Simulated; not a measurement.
Input file for the program: R-BLYP/def2-TZVPP on CH3NO (SMILES NC=O), a point of a torsion scan.

Input:
```yaml
crystal:
  periodic: [false, false, false]
  atoms:
    - {symbol: N, position_ang: [-0.68629513, -0.09367309, -0.17462455]}
    - {symbol: C, position_ang: [0.65377158, 0.01171008, 0.04043679]}
    - {symbol: O, position_ang: [1.40803353, -0.91590843, 0.14319594]}
    - {symbol: H, position_ang: [-1.17326721, -0.83497064, 0.30832490]}
    - {symbol: H, position_ang: [-1.21530257, 0.76502907, -0.21202455]}
    - {symbol: H, position_ang: [1.01270200, 1.05505736, -0.06207932]}
basis:
  gaussian:
    orbitals: def2-TZVPP
hamiltonian:
  xc: {name: BLYP}
scf: {lower_state_search: off}
```

Program output:

```
WARN dft: RAYON_NUM_THREADS=1 ignored (pool sized by the plan → 1); use --threads N
Functional definition: BLYP
these checks for a lower state are left out or cut short: stability, starts, cluster_reference, orbital_swaps, neighbouring_geometries, increment
integrals: 0.03 GiB planned
663 factors; their error is unknown
mean field: 0.34 GiB planned
mean field evaluation 1: about -4614.1258 eV, gradient 7.4e1 eV
mean field evaluation 2: about -4578.4064 eV, gradient 1.5e2 eV
mean field evaluation 4: about -4623.4707 eV, gradient 1.7e1 eV
mean field evaluation 8: about -4623.9608 eV, gradient 3.6e-2 eV
mean field evaluation 16: about -4623.9487 eV, gradient 3.2e-5 eV
mean field -4623.94868907 eV, -169.9269800985 hartree, gradient 1.4e-6 eV, S^2 0.000000; 0 other end points of the search recorded, 0 dependent functions left out
reference -4623.94894422 eV, -169.9269894750 hartree; 12, 12 occupied and 123, 123 virtual orbitals, 663 factors
Total energy: -4623.94894422 eV, -169.9269894750 hartree
Checks for a lower state left out: stability, starts, cluster_reference, orbital_swaps, neighbouring_geometries, increment
```

The calculation finished and met its thresholds.

Cost: very roughly 1.4 core-seconds.
